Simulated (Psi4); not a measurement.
**CH3AlO (SMILES [CH3][Al]=[O]): HF/STO-3G**

Aim: the vertical ionisation energy of CH3AlO at HF/STO-3G, from 2 runs. 

Program for the calculation: Psi4 1.11.

1 further run of the same task is left out (set aside as unsound or not needed).

### 1 The molecule

The species is CH3AlO (6 atoms), meant as a singlet with charge 0. As SMILES, `[CH3][Al]=[O]`. The coordinates come from a PBE0-D4/def2-TZVP relaxation.

Bond lengths: C1–Al2 1.935 Å, Al2–O3 1.596 Å, C1–H4 1.092 Å, C1–H5 1.092 Å, C1–H6 1.092 Å. Angles: C1–Al2–O3 180.0°, Al2–C1–H4 110.5°, Al2–C1–H5 110.5°, Al2–C1–H6 110.5°, H4–C1–H5 108.4°, H4–C1–H6 108.4°, H5–C1–H6 108.4°.

### 2 Energy and gradient at HF/STO-3G

Input file job.dat:

```
memory 1600 MB

molecule system {
  C     -0.412500     0.498200    -0.315400
  Al     0.696700    -0.841400     0.532500
  O      1.611700    -1.946300     1.232100
  H      0.065200     1.479100    -0.263900
  H     -1.383600     0.560900     0.180800
  H     -0.577400     0.249400    -1.366100
  symmetry c1
  no_reorient
  no_com
}

set basis STO-3G
set puream true
set e_convergence 1e-09
set d_convergence 1e-08
set scf_type pk

gradient('hf')
```

Command:

```sh
$ psi4 -i job.dat -o job.out -n 1
```

job.out:

```text
[...]
  Running in c1 symmetry.
[...]
  Nuclear repulsion =   83.909553177892164
[...]
  Multiplicity = 1
[...]
  Nalpha       = 15
  Nbeta        = 15
[...]
    Number of basis functions: 22
[...]
   @RHF iter   1:  -351.65773562347681   -2.29500e+00   2.23296e-02 DIIS/ADIIS
[...]
   @RHF iter  11:  -351.93868653445060   -1.70530e-12   2.64605e-09 DIIS
[...]
    Orbital Energies [Eh]
    ---------------------
    Doubly Occupied:
       1A    -57.740626     2A    -19.992168     3A    -10.978099
       4A     -4.689924     5A     -2.915880     6A     -2.915397
       7A     -2.915397     8A     -1.025686     9A     -0.882844
      10A     -0.514505    11A     -0.514474    12A     -0.418896
      13A     -0.248869    14A     -0.218732    15A     -0.218732
[...]
  @RHF Final Energy:  -351.93868653445060
   => Energetics <=
    Nuclear Repulsion Energy =             83.9095531778921639
    One-Electron Energy =                -659.3160239954322606
    Two-Electron Energy =                 223.4677842830895429
    Total Energy =                       -351.9386865344505964
[...]
 Multipole Moments:
 ------------------------------------------------------------------------------------
     Multipole            Electronic (a.u.)      Nuclear  (a.u.)        Total (a.u.)
 ------------------------------------------------------------------------------------
 L = 1.  Multiply by 2.5417464519 to convert [e a0] to [Debye]
 Dipole X            :        -33.9090649           33.2211963           -0.6878686
 Dipole Y            :         40.9494532          -40.1188856            0.8305675
 Dipole Z            :        -25.9195615           25.3935728           -0.5259887
 Magnitude           :                                                    1.1998624
[...]
  -Total Gradient:
     Atom            X                  Y                   Z
    ------   -----------------  -----------------  -----------------
       1       -0.008801980710     0.010723139629    -0.006800516505
       2       -0.015834709020     0.019114484876    -0.012108952245
       3        0.024835749380    -0.029988525351     0.018990280482
       4        0.006105923873     0.006370770091     0.001908195607
       5       -0.006733328615    -0.001728788093     0.005852171179
       6        0.000428345092    -0.004491081151    -0.007841178521
[...]
```

Run time: 1.2 s. Hardware: 1 thread of Intel Xeon 6975P-C (Granite Rapids), shared host; peak memory 0.18 GiB.

### 3 The doublet cation: a single-point energy at UHF/STO-3G

Input file ch3alo.xyz:

```xyz
6
CH3AlO
C     -0.412500     0.498200    -0.315400
Al     0.696700    -0.841400     0.532500
O      1.611700    -1.946300     1.232100
H      0.065200     1.479100    -0.263900
H     -1.383600     0.560900     0.180800
H     -0.577400     0.249400    -1.366100
```

Input file run.py:

```python
import psi4

psi4.set_memory('1600 MB')
psi4.set_num_threads(1)
psi4.set_output_file('run.log', False)

with open('ch3alo.xyz') as f:
    atoms = ''.join(f.readlines()[2:])
molecule = psi4.geometry('1 2\n' + atoms + 'symmetry c1\nno_reorient\nno_com')

psi4.set_options({
    'basis': 'STO-3G',
    'reference': 'uhf',
    'puream': True,
    'e_convergence': 1e-09,
    'd_convergence': 1e-08,
    'scf_type': 'pk',
    'maxiter': 200,
})

e, wfn = psi4.energy('scf', return_wfn=True)
psi4.oeprop(wfn, 'QUADRUPOLE', 'DIPOLE', 'LOWDIN_CHARGES', title='SCF')
print(f'scf energy: {e:.10f} Eh')
```

Command:

```sh
$ python run.py
```

run.log:

```text
[...]
  Running in c1 symmetry.
[...]
  Nuclear repulsion =   83.909553177892164
[...]
  Multiplicity = 2
[...]
  Nalpha       = 15
  Nbeta        = 14
[...]
    Number of basis functions: 22
[...]
   @UHF iter   1:  -351.20118946092407   -1.83845e+00   2.75953e-02 DIIS/ADIIS
[...]
   @UHF iter  18:  -351.84513461101011   -1.98952e-12   9.97734e-09 DIIS
[...]
   @S^2 Observed:                7.573780522E-01
[...]
    Orbital Energies [Eh]
    ---------------------
    Alpha Occupied:
       1A    -58.164311     2A    -20.518953     3A    -11.234223
       4A     -5.089374     5A     -3.317214     6A     -3.315538
       7A     -3.313496     8A     -1.529311     9A     -1.107560
      10A     -0.776925    11A     -0.742669    12A     -0.735196
      13A     -0.733276    14A     -0.683503    15A     -0.633532
    Alpha Virtual:
      16A      0.026623    17A      0.046773    18A      0.058170
      19A      0.502571    20A      0.503179    21A      0.542620
      22A      0.605619
[...]
  @UHF Final Energy:  -351.84513461101011
   => Energetics <=
    Nuclear Repulsion Energy =             83.9095531778921639
    One-Electron Energy =                -648.8067573088688960
    Two-Electron Energy =                 213.0520695199666648
    Total Energy =                       -351.8451346110101099
  UHF NO Occupations:
  HONO-2 :   13  A 1.9990240
  HONO-1 :   14  A 1.9974273
[...]
 Multipole Moments:
 ------------------------------------------------------------------------------------
     Multipole            Electronic (a.u.)      Nuclear  (a.u.)        Total (a.u.)
 ------------------------------------------------------------------------------------
 L = 1.  Multiply by 2.5417464519 to convert [e a0] to [Debye]
 Dipole X            :        -32.2955359           33.2211963            0.9256604
 Dipole Y            :         39.0000161          -40.1188856           -1.1188696
 Dipole Z            :        -24.6852318           25.3935728            0.7083410
 Magnitude           :                                                    1.6156928
 L = 2.  Multiply by 1.3450342976 to convert [e a0^2] to [Debye ang]
 Quadrupole XX       :       -120.5141190          108.4304731          -12.0836458
 Quadrupole XY       :        124.4946505         -124.1735308            0.3211196
[...]
```

On the terminal:

```text
scf energy: -351.8451346110 Eh
```

Run time: 1.2 s. Hardware: 1 thread of Intel Xeon 6975P-C (Granite Rapids), shared host; peak memory 0.18 GiB.

### 4 Summary of results

At HF/STO-3G:

```
                                                    quantity          value
                                singlet CH3AlO: total energy  -351.93869 Eh
                               singlet CH3AlO: dipole moment         3.05 D
                                 singlet CH3AlO: HOMO energy       -5.95 eV
                                 singlet CH3AlO: LUMO energy        9.89 eV
                               singlet CH3AlO: HOMO–LUMO gap       15.84 eV
                    singlet CH3AlO: largest force on an atom     2.228 eV/Å
                                doublet cation: total energy  -351.84513 Eh
          doublet cation: HOMO energy (highest over α and β)      -16.70 eV
           doublet cation: LUMO energy (lowest over α and β)       -1.42 eV
                                        doublet cation: ⟨S²⟩          0.757
vertical ionisation energy (to the doublet cation), in doubt       2.546 eV
```

Removing an electron at fixed nuclei costs 2.55 eV (59 kcal/mol). The largest force (singlet CH3AlO) is 2.23 eV/Å: the shape isn't a stationary point for this species at this level. The negative HOMO energy of the first species, 5.95 eV, lies 3.41 eV above that difference. This value lies far from the orbital energy or is too small for a neutral ground state: the hole may sit in another orbital, or the first species is not in its lowest state. In a minimal basis such a difference can be off by several eV, whatever the method.
